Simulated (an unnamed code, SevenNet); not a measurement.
# Si (P6₃/mmc, No. 194; start mp-165; another form than the element's usual one): volume per atom by level of theory

No measured value is used here.

| level (code) | value (Å³/atom) |
|---|---|
| SevenNet-0 (SevenNet) | 20.51 |
| LDA (unnamed code) | 19.68 |
| PBE (unnamed code) | … |
| PBE-D3(BJ) (unnamed code) | 19.90 |

Question: Fill in the missing entries.

Answer: 
- PBE (unnamed code), value (Å³/atom): 20.44

SevenNet-0, LDA, PBE, PBE-D3(BJ): the relaxation could not lower the start's symmetry, so the cell can be a saddle point above a distorted one. The unnamed code's density-functional and Hartree–Fock values are scalar-relativistic unless marked +SOC, with PAW data made under PBE.

Machine-learned potentials (SevenNet-0) are trained on DFT data, which may include these solids.

A start named mp-… is a Materials Project structure, which can be a computed phase never made.
